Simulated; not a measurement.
`FC1COC1` → `C[C@@H]1O[C@H]1F`  (isomerisation)

Computed with an electronic-structure code on PBE0-D4/def2-TZVP structures; ΔE is electronic, products minus reactants. CCSD(T)/CBS adds triple-zeta CCSD(T) − MP2 to the extrapolated MP2 energy (def2 sets, frozen cores). Functionals use def2-TZVPP. B3LYP here is the variant with VWN-RPA as its local correlation; programs differ in this.

```tsv
level	ΔE (kJ/mol)	difference from CCSD(T)/CBS
PBE-D4	-38.1	-8.2
r2SCAN-D4	-41.6	-11.7
PBE0-D4	-33.2	-3.3
B3LYP-D4	-31.9	-2.0
ωB97M-V	-30.2	-0.3
B2PLYP	-33.8	-3.9
r2SCAN	-41.7	-11.8
HF/def2-TZVPP	-23.2	6.7
SCS-MP2/def2-TZVPP	-31.4	-1.5
CCSD/def2-TZVPP	-27.8	2.1
CCSD(T)/def2-TZVPP	-30.1	-0.2
HF/def2-QZVPP	-23.6	6.3
MP2/def2-QZVPP	-37.0	-7.1
SCS-MP2/def2-QZVPP	-31.3	-1.4
HF/CBS(def2)	-23.6	6.3
MP2/CBS(def2)	-36.7	-6.8
CCSD(T)/CBS	-29.9	0
```

Largest T1 diagnostic among the species: 0.012.

From PBE to PBE0 (25 % exact exchange), in def2-TZVPP and without D4, ΔE moves by +5.1 kJ/mol. In def2-TZVPP, CCSD(T) changes the Hartree–Fock value by −6.9 kJ/mol (the triples alone add −2.3 kJ/mol) and MP2 changes it by −13.7 kJ/mol.

CCSD(T)/CBS has its own doubt, a few kJ/mol and more with outer-core shells, so smaller differences from it don't rank the levels.

Wall-clock times of runs on species here (10 atoms): PBE-D4/def2-TZVPP single point (2 runs), 1.5 to 1.9 s each; r2SCAN-D4/def2-TZVPP single point (2 runs), 2.7 to 3.9 s each; MP2/def2-QZVPP single point (2 runs), 13 to 16 s each; PBE0-D4/def2-TZVP vibrational analysis, 98 s. They ran on 4 threads of Arm Neoverse V1 or Arm Neoverse V2. The hosts were shared with other jobs. The program was a development build.
